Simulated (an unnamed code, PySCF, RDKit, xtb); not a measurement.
# CH4NO+: from the formula to a structure, part 2 of 2

Only the formula CH4NO+ is given (charge +1). Aim: find the structure of lowest free energy at 298.15 K, then its properties.

xtb, the unnamed code and PySCF; isolated molecules. Earlier steps stand in the parts before.

## Step 12: Density, orbitals and dipole (PBE0/def2-TZVPD)

input.yaml reads:

```yaml
crystal:
  periodic: [false, false, false]
  atoms:
    - {symbol: C, position_ang: [0.746288, 0.074752, 0.200866]}
    - {symbol: N, position_ang: [1.384647, 1.186188, 0.317815]}
    - {symbol: O, position_ang: [1.396049, -0.999119, -0.060654]}
    - {symbol: H, position_ang: [2.392861, 1.224439, 0.206199]}
    - {symbol: H, position_ang: [0.891169, 2.044382, 0.523768]}
    - {symbol: H, position_ang: [-0.335461, 0.064326, 0.325920]}
    - {symbol: H, position_ang: [0.836065, -1.787516, -0.131055]}
basis:
  gaussian: {orbitals: def2-TZVPD}
total_charge: 1
magnetization: {spin_polarized: false, initial_magnetization: 0}
hamiltonian: {xc: {name: PBE0}}
output: {forces: true, orbitals: {seedname: orbitals}}
```

Launch:

```bash
$ dft run input.yaml --threads 2 --pin off --max-ram 4350MiB --events-out events.jsonl --progress --plain --runs-dir runs
```

The program printed, cut to the lines that bear on the results:

```text
Warning: RAYON_NUM_THREADS=2 ignored (pool sized by the plan → 2); use --threads N
Functional definition: PBE0
  name "PBE0"
[...]
741 factors; their error is unknown
[...]
mean field -4628.90951129 eV, -170.1092869524 hartree, gradient 4.4e-5 eV, S^2 0.000000; 0 other end points of the search recorded, 0 dependent functions left out
[...]
reference -4628.90953609 eV, -170.1092878638 hartree; 12, 12 occupied and 138, 138 virtual orbitals, 741 factors
Total energy: -4628.90953609 eV, -170.1092878638 hartree
Atom 0 at     0.746288     0.074752     0.200866 Å, force    -0.015308     0.018773     0.005011 eV/Å
Atom 1 at     1.384647     1.186188     0.317815 Å, force     0.007209    -0.003651    -0.001470 eV/Å
Atom 2 at     1.396049    -0.999119    -0.060654 Å, force     0.012781    -0.006666    -0.002639 eV/Å
Atom 3 at     2.392861     1.224439     0.206199 Å, force     0.005842     0.002989    -0.000194 eV/Å
Atom 4 at     0.891169     2.044382     0.523768 Å, force    -0.004970     0.006485     0.001737 eV/Å
Atom 5 at    -0.335461     0.064326     0.325920 Å, force    -0.000695    -0.002289    -0.000336 eV/Å
Atom 6 at     0.836065    -1.787516    -0.131055 Å, force    -0.004860    -0.015640    -0.002110 eV/Å
Dipole moment:    -0.331737     0.206746     0.074576 e Å
```

Run time: 4.5 s. Hardware: 2 threads of Intel Xeon at 2.50GHz (Skylake/Cascade Lake), shared host.

## Step 13: Frequencies after a tight-binding relaxation (GFN2-xTB)

start.xyz reads:

```xyz
7
c954
C      0.746288     0.074752     0.200866
N      1.384647     1.186188     0.317815
O      1.396049    -0.999119    -0.060654
H      2.392861     1.224439     0.206199
H      0.891169     2.044382     0.523768
H     -0.335461     0.064326     0.325920
H      0.836065    -1.787516    -0.131055
```

Launch:

```bash
$ xtb start.xyz --gfn 2 --ohess tight --chrg 1
```

The program printed, cut to the lines that bear on the results:

```text
* xtb version 6.7.1
[...]
          :  # basis functions                  16          :
[...]
          :  # electrons                        18          :
[...]
          :  Hamiltonian                  GFN2-xTB          :
[...]
          :  net charge                          1          :
          :  unpaired electrons                  0          :
[...]
   *** convergence criteria satisfied after 10 iterations ***
[...]
   *** GEOMETRY OPTIMIZATION CONVERGED AFTER 6 ITERATIONS ***
[...]
   *** convergence criteria satisfied after 3 iterations ***
[...]
         ::                     SUMMARY                     ::
         :::::::::::::::::::::::::::::::::::::::::::::::::::::
         :: total energy             -10.705964700239 Eh    ::
         :: gradient norm              0.000199389463 Eh/a0 ::
         :: HOMO-LUMO gap              5.695862855577 eV    ::
         ::.................................................::
         :: SCC energy               -10.830569834495 Eh    ::
         :: -> isotropic ES            0.129251347195 Eh    ::
         :: -> anisotropic ES         -0.010790230336 Eh    ::
         :: -> anisotropic XC          0.005831998563 Eh    ::
         :: -> dispersion             -0.001498344173 Eh    ::
         :: repulsion energy           0.124605134256 Eh    ::
         :: add. restraining           0.000000000000 Eh    ::
         :: total charge               1.000000000000 e     ::
         :::::::::::::::::::::::::::::::::::::::::::::::::::::
[...]
         9        2.0000           -0.7077246             -19.2582 (HOMO)
        10                         -0.4984055             -13.5623 (LUMO)
[...]
     #   Z          covCN         q      C6AA      α(0)
     1   6 C        2.690     0.238    23.025     7.853
     2   7 N        2.634    -0.118    23.582     7.212
     3   8 O        1.663    -0.214    17.566     5.658
     4   1 H        0.860     0.283     0.767     1.372
     5   1 H        0.860     0.277     0.786     1.389
     6   1 H        0.924     0.138     1.478     1.901
     7   1 H        0.804     0.397     0.490     1.100
[...]
          | TOTAL ENERGY              -10.705964700239 Eh   |
          | TOTAL ENTHALPY            -10.645895468985 Eh   |
          | TOTAL FREE ENERGY         -10.674774631303 Eh   |
          | GRADIENT NORM               0.000199462542 Eh/α |
[...]
```

## Step 14: Electronic excitations (TD-CAM-B3LYP/def2-SVPD)

An in-house driver calls PySCF's response routines at TD-CAM-B3LYP/def2-SVPD; it has no typed input.

The program printed:

```text
coarse grid: 5720 points
cycle   1  E = -169.9477308573  dE =  8.237e-01  |g| = 5.506e-01  |ddm| = 3.149e+00
cycle   2  E = -169.9266807489  dE =  2.105e-02  |g| = 6.914e-01  |ddm| = 8.378e-01
cycle   3  E = -170.0121054899  dE = -8.542e-02  |g| = 7.116e-02  |ddm| = 4.977e-01
cycle   4  E = -170.0128316039  dE = -7.261e-04  |g| = 3.414e-02  |ddm| = 9.169e-02
cycle   5  E = -170.0130650803  dE = -2.335e-04  |g| = 8.452e-03  |ddm| = 3.352e-02
cycle   6  E = -170.0130788258  dE = -1.375e-05  |g| = 1.652e-03  |ddm| = 1.000e-02
cycle   7  E = -170.0130794616  dE = -6.358e-07  |g| = 3.362e-04  |ddm| = 2.185e-03
final grid: 54896 points
cycle   8  E = -170.0421878498  dE = -1.553e-05  |g| = 2.662e-03  |ddm| = 2.133e-02
cycle   9  E = -170.0421877468  dE =  1.029e-07  |g| = 2.952e-03  |ddm| = 4.603e-03
cycle  10  E = -170.0421894540  dE = -1.707e-06  |g| = 3.271e-04  |ddm| = 2.521e-03
cycle  11  E = -170.0421894744  dE = -2.034e-08  |g| = 1.685e-04  |ddm| = 3.945e-04
cycle  12  E = -170.0421894797  dE = -5.378e-09  |g| = 5.049e-05  |ddm| = 1.603e-04
cycle  13  E = -170.0421894802  dE = -4.796e-10  |g| = 7.496e-06  |ddm| = 4.898e-05
converged SCF energy = -170.0421894802

Static polarisability (au): isotropic 22.139, principal 15.020 20.672 30.724

Singlet excitations
state   eV       nm        f      main configurations
  1   8.2240    150.8   0.29579   H->L 0.96
  2   8.4303    147.1   0.00022   H-1->L 0.99
  3   9.6137    129.0   0.00005   H->L+1 0.96
  4  10.3629    119.6   0.02407   H->L+2 0.95
  5  11.0043    112.7   0.00513   H->L+3 0.89
  6  11.1810    110.9   0.00886   H-1->L+1 0.79, H-2->L 0.12
  7  11.5032    107.8   0.00369   H-3->L 0.97
  8  11.6402    106.5   0.08636   H-2->L 0.83, H-1->L+1 0.12

Triplet excitations (Tamm-Dancoff, eV): 5.5190 7.8492 8.9092
```

The roots found:

```tsv
excited state	energy (eV)	strength
1	8.224	0.2958
2	8.430	0.0002
3	9.614	0.0001
4	10.363	0.0241
5	11.004	0.0051
6	11.181	0.0089
7	11.503	0.0037
8	11.640	0.0864
```

## Step 15: NMR shieldings (GIAO PBE0/pcSseg-1)

An in-house driver calls PySCF's response routines at GIAO PBE0/pcSseg-1; it has no typed input.

The program printed:

```text
coarse grid: 5720 points
cycle   1  E = -169.9422334576  dE =  7.961e-01  |g| = 5.283e-01  |ddm| = 2.145e+00
cycle   2  E = -169.8678313208  dE =  7.440e-02  |g| = 8.401e-01  |ddm| = 7.198e-01
cycle   3  E = -169.9934979853  dE = -1.257e-01  |g| = 8.918e-02  |ddm| = 4.717e-01
cycle   4  E = -169.9944837791  dE = -9.858e-04  |g| = 5.338e-02  |ddm| = 7.440e-02
cycle   5  E = -169.9950718577  dE = -5.881e-04  |g| = 4.934e-03  |ddm| = 3.024e-02
cycle   6  E = -169.9950761129  dE = -4.255e-06  |g| = 6.736e-04  |ddm| = 2.765e-03
final grid: 54896 points
cycle   7  E = -170.0182292817  dE = -1.039e-05  |g| = 8.407e-03  |ddm| = 1.185e-02
cycle   8  E = -170.0182072245  dE =  2.206e-05  |g| = 1.371e-02  |ddm| = 1.130e-02
cycle   9  E = -170.0182426994  dE = -3.547e-05  |g| = 1.238e-03  |ddm| = 7.462e-03
cycle  10  E = -170.0182430254  dE = -3.261e-07  |g| = 1.018e-04  |ddm| = 8.042e-04
cycle  11  E = -170.0182430267  dE = -1.220e-09  |g| = 7.001e-05  |ddm| = 8.450e-05
cycle  12  E = -170.0182430275  dE = -8.596e-10  |g| = 1.951e-05  |ddm| = 4.080e-05
converged SCF energy = -170.0182430275

GIAO shielding tensors (ppm)
atom      isotropic    diamagn.    paramagn.     s11        s22        s33       span
  0 C       10.578     251.323    -240.745    -63.320    -21.262    116.315    179.635
  1 N      112.921     320.049    -207.128    -15.361    160.521    193.604    208.966
  2 O      122.573     384.866    -262.293    -60.619    151.401    276.937    337.556
  3 H       23.949      26.367      -2.418     19.894     21.885     30.067     10.174
  4 H       23.992      28.323      -4.332     20.439     22.125     29.412      8.973
  5 H       23.335      29.563      -6.227     20.559     24.577     24.869      4.310
  6 H       22.732      28.728      -5.996     18.354     20.024     29.819     11.465
```

Isotropic shieldings (absolute, not shifts):

```tsv
atoms	shielding (ppm)
C1	10.6
N2	112.9
O3	122.6
H4	23.95
H5	23.99
H6	23.34
H7	22.73
```

## Step 16: One electron fewer at the same geometry (PBE0/def2-TZVPD)

input.yaml reads:

```yaml
crystal:
  periodic: [false, false, false]
  atoms:
    - {symbol: C, position_ang: [0.746288, 0.074752, 0.200866]}
    - {symbol: "N", position_ang: [1.384647, 1.186188, 0.317815]}
    - {symbol: O, position_ang: [1.396049, -0.999119, -0.060654]}
    - {symbol: H, position_ang: [2.392861, 1.224439, 0.206199]}
    - {symbol: H, position_ang: [0.891169, 2.044382, 0.523768]}
    - {symbol: H, position_ang: [-0.335461, 0.064326, 0.325920]}
    - {symbol: H, position_ang: [0.836065, -1.787516, -0.131055]}
basis:
  gaussian:
    orbitals: def2-TZVPD
total_charge: 2
magnetization:
  spin_polarized: true
  initial_magnetization: 1
hamiltonian:
  xc: {name: PBE0}
```

Launch:

```bash
$ dft run input.yaml --threads 2 --pin off --max-ram 4350MiB --events-out events.jsonl --progress --plain --runs-dir runs
```

The program printed:

```text
Warning: RAYON_NUM_THREADS=2 ignored (pool sized by the plan → 2); use --threads N
[... 2 set-up lines as earlier in the session ...]
  parameter a = 0.25
  parameter kappa = 0.804
  parameter beta = 0.06672455060314922
  exchange = (1 - a)*pbe_x(kappa = kappa, mu = beta*pi^2/3) + a*exact_x
  correlation = pbe_c(beta = beta)
741 factors; their error is unknown
mean field evaluation 1: about -4595.8585 eV, gradient 6.6e1 eV
mean field evaluation 2: about -4581.7353 eV, gradient 8.6e1 eV
mean field evaluation 4: about -4610.1919 eV, gradient 5.4e0 eV
mean field evaluation 8: about -4610.3417 eV, gradient 1.2e-1 eV
mean field evaluation 16: about -4610.3392 eV, gradient 5.0e-3 eV
mean field -4610.33919657 eV, -169.4268404737 hartree, gradient 4.8e-6 eV, S^2 0.786848; 0 other end points of the search recorded, 0 dependent functions left out
reference -4610.33921597 eV, -169.4268411868 hartree; 12, 11 occupied and 138, 139 virtual orbitals, 741 factors
Total energy: -4610.33921597 eV, -169.4268411868 hartree
```

Wall time 6 s (2 threads of Intel Xeon at 2.50GHz (Skylake/Cascade Lake), shared host).

Difference from the parent: 18.57 eV.

## Step 17: One electron more at the same geometry (PBE0/def2-TZVPD)

input.yaml reads:

```yaml
crystal:
  periodic: [false, false, false]
  atoms:
    - symbol: C
      position_ang: [0.746288, 0.074752, 0.200866]
    - symbol: N
      position_ang: [1.384647, 1.186188, 0.317815]
    - symbol: O
      position_ang: [1.396049, -0.999119, -0.060654]
    - symbol: H
      position_ang: [2.392861, 1.224439, 0.206199]
    - symbol: H
      position_ang: [0.891169, 2.044382, 0.523768]
    - symbol: H
      position_ang: [-0.335461, 0.064326, 0.325920]
    - symbol: H
      position_ang: [0.836065, -1.787516, -0.131055]
basis:
  gaussian:
    orbitals: def2-TZVPD
magnetization:
  spin_polarized: true
  initial_magnetization: 1
hamiltonian:
  xc: pbe0
scf:
  lower_state_search: "off"
```

Launch:

```bash
$ dft run input.yaml --threads 2 --pin off --max-ram 4350MiB --events-out events.jsonl --progress --plain --runs-dir runs
```

The program printed, cut to the lines that bear on the results:

```text
Warning: RAYON_NUM_THREADS=2 ignored (pool sized by the plan → 2); use --threads N
[... 2 set-up lines as earlier in the session ...]
[...]
741 factors; their error is unknown
[...]
mean field -4633.55194754 eV, -170.2798933379 hartree, gradient 4.2e-6 eV, S^2 0.753845; 0 other end points of the search recorded, 0 dependent functions left out
reference -4633.55198014 eV, -170.2798945359 hartree; 13, 12 occupied and 137, 138 virtual orbitals, 741 factors
Total energy: -4633.55198014 eV, -170.2798945359 hartree
Checks for a lower state left out: stability, starts, cluster_reference, orbital_swaps, neighbouring_geometries, increment
```

It took 3.9 s on 2 threads of Intel Xeon at 2.50GHz (Skylake/Cascade Lake), shared host.

Parent less the species with the added electron: 4.64 eV.

## Step 18: The triplet at the same geometry (PBE0/def2-TZVPD)

input.yaml reads:

```yaml
crystal:
  periodic: [false, false, false]
  atoms:
    - {symbol: C, position_ang: [0.746288, 0.074752, 0.200866]}
    - {symbol: N, position_ang: [1.384647, 1.186188, 0.317815]}
    - {symbol: O, position_ang: [1.396049, -0.999119, -0.060654]}
    - {symbol: H, position_ang: [2.392861, 1.224439, 0.206199]}
    - {symbol: H, position_ang: [0.891169, 2.044382, 0.523768]}
    - {symbol: H, position_ang: [-0.335461, 0.064326, 0.325920]}
    - {symbol: H, position_ang: [0.836065, -1.787516, -0.131055]}
basis:
  gaussian: {orbitals: def2-TZVPD}
total_charge: 1
magnetization: {spin_polarized: true, initial_magnetization: 2}
hamiltonian: {xc: pbe0}
```

Launch:

```bash
$ dft run input.yaml --threads 2 --pin off --max-ram 4350MiB --events-out events.jsonl --progress --plain --runs-dir runs
```

The program printed, cut to the lines that bear on the results:

```text
Warning: RAYON_NUM_THREADS=2 ignored (pool sized by the plan → 2); use --threads N
[... 7 set-up lines as earlier in the session ...]
741 factors; their error is unknown
mean field evaluation 1: about -4613.3690 eV, gradient 5.3e1 eV
mean field evaluation 2: about -4608.9259 eV, gradient 6.2e1 eV
mean field evaluation 4: about -4623.2537 eV, gradient 5.0e0 eV
mean field evaluation 8: about -4623.3447 eV, gradient 6.5e-2 eV
mean field evaluation 16: about -4623.3514 eV, gradient 3.4e-5 eV
mean field -4623.35137731 eV, -169.9050292959 hartree, gradient 7.4e-6 eV, S^2 2.008813; 0 other end points of the search recorded, 0 dependent functions left out
reference -4623.35140516 eV, -169.9050303196 hartree; 13, 11 occupied and 137, 139 virtual orbitals, 741 factors
Total energy: -4623.35140516 eV, -169.9050303196 hartree
```

Run time: 5.1 s. Hardware: 2 threads of Intel Xeon at 2.50GHz (Skylake/Cascade Lake), shared host.

It lies 5.56 eV above the singlet.

## Step 19: Stability of the closed-shell solution (PBE0/def2-SVP)

geometry.xyz reads:

```xyz
7
CH4NO
C      0.746288     0.074752     0.200866
N      1.384647     1.186188     0.317815
O      1.396049    -0.999119    -0.060654
H      2.392861     1.224439     0.206199
H      0.891169     2.044382     0.523768
H     -0.335461     0.064326     0.325920
H      0.836065    -1.787516    -0.131055
```

job.py reads:

```python
# [NH2+]=CO
from pyscf import gto, dft

molecule = gto.M(
    atom='geometry.xyz',
    max_memory=3100,
    verbose=3,
    charge=1,
    basis='def2-svp',
)

myscf = dft.RKS(molecule, xc='pbe0')
myscf = myscf.density_fit(auxbasis='def2-universal-jkfit')
myscf.grids.level = 3
myscf.max_cycle = 100
myscf.kernel()
if not myscf.converged:
    myscf = myscf.newton().run(myscf.mo_coeff, myscf.mo_occ)

etot = myscf.e_tot
print('E(%s) = %.9f' % ('PBE0', etot))
mo_i, mo_e, stable_i, stable_e = myscf.stability(internal=True, external=True, return_status=True)
print('stable: internal', stable_i, 'external', stable_e)
```

Launch:

```bash
$ OMP_NUM_THREADS=2 python job.py
```

The program printed:

```text
converged SCF energy = -169.914567107061
E(PBE0) = -169.914567107
<class 'pyscf.df.df_jk.DFRKS'> wavefunction is stable in the internal stability analysis
<class 'pyscf.df.df_jk.DFRKS'> wavefunction is stable in the real -> complex stability analysis
<class 'pyscf.df.df_jk.DFRKS'> wavefunction is stable in the RHF/RKS -> UHF/UKS stability analysis
stable: internal True external True
```

## Step 20: Results

What follows sums up all 2 parts.

| quantity | value |
| --- | --- |
| lowest structure found | [NH2+]=CO, singlet, Cs |
| next finalist | [NH2+]=CO, singlet, 3.2 kcal/mol higher in G |
| share at equilibrium, among the finalists | 99.5 % |
| funnel | 20 starts, 19 minima at GFN2-xTB, 7 screening runs, 3 relaxed, 3 ranked |
| harmonic wavenumbers, lowest and highest (PBE0-D4/def2-TZVP) | 555 and 3773 cm⁻¹ |
| rotational constants, same geometry | 2.196, 0.3681, 0.3153 cm⁻¹ |
| HOMO energy (PBE0/def2-TZVPD) | -15.90 eV |
| LUMO energy (PBE0/def2-TZVPD) | -7.14 eV |
| HOMO–LUMO gap (PBE0/def2-TZVPD) | 8.76 eV |
| lowest excitation (TD-CAM-B3LYP/def2-SVPD) | 8.22 eV (f = 0.296) |
| lowest triplet excitation, same level, Tamm-Dancoff | 5.52 eV |
| vertical ionisation energy | 18.57 eV |
| vertical recombination energy (electron added) | 4.64 eV |
| vertical triplet less singlet | +5.56 eV |

**Reading.** The search ends on `[NH2+]=CO`. The next finalist is drawn with the same bonds. GFN2-xTB, HF/STO-3G, r2SCAN-D4/def2-SVP, PBE0-D4/def2-TZVP, HF/def2-TZVPP and MP2/def2-TZVPP already put its bonding pattern lowest among the structures in one piece. The search is not exhaustive (a finite list of starts, one conformer a finalist), so a lower isomer can't be ruled out. Patterns outside the rules of the enumeration were met only by chance.
